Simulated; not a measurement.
System: NH3, charge 0, multiplicity 3. 
Structure (B3LYP-D3(BJ)/def2-TZVP minimum search):
```xyz
4

N      0.0000     0.0000     0.0000
H     -0.6692    -0.8742     0.0049
H     -0.4211     1.0159     0.0515
H      1.0904    -0.1417    -0.0563
```
Charge 0, spin multiplicity 3.

Task: Give the harmonic wavenumbers at B3LYP-D3(BJ)/def2-TZVP (finite differences of forces, unscaled).

Result: 515, 515, 1049, 1927, 1927, 2356 cm⁻¹. Zero-point energy 11.8 kcal/mol.

Task: From these and the geometry, give the ideal-gas thermochemistry at 298.15 K and 1 atm (rigid rotor, harmonic oscillator).

Result: Point group D3h, rotational symmetry number 6. Rotational constants 275.8, 275.8, 137.9 GHz. S(trans) 34.44, S(rot) 10.53, S(vib) 1.32, S(elec, spin only) 2.18, S 48.5 cal/(mol K). H(298) - H(0) 2.66 kcal/mol; G - E(el) 0.1 kcal/mol.
